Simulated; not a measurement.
For 1T (CdI2-type) ZrS₂, r²SCAN (plane waves, PAW) gives:

```
Quantity                      Value
-------------------------  --------
elastic constant C11        134 GPa
elastic constant C44       5.02 GPa
polycrystal shear modulus  19.6 GPa
```

Q: What does HSE06-D3(BJ) (PAW) give for the same quantities?

A: 
- elastic constant C11: 152 GPa (grows by 13 %)
- elastic constant C44: 15.9 GPa (rises by 220 %)
- Voigt–Reuss–Hill shear modulus: 32.6 GPa (grows by 66 %)

Changes are worked out from the printed values.

Unless a cell is named, each level is at its own relaxed cell (r²SCAN 23.98, HSE06-D3(BJ) 21.37 Å³/atom).

Caveats: the cell comes from a level without a dispersion term, which matters for the spacing of layers, chains or molecules (r²SCAN); the dispersion coefficients are held fixed in the derivatives (HSE06-D3(BJ)). The program's density-functional and Hartree–Fock values are scalar-relativistic unless marked +SOC, with PAW data made under PBE.
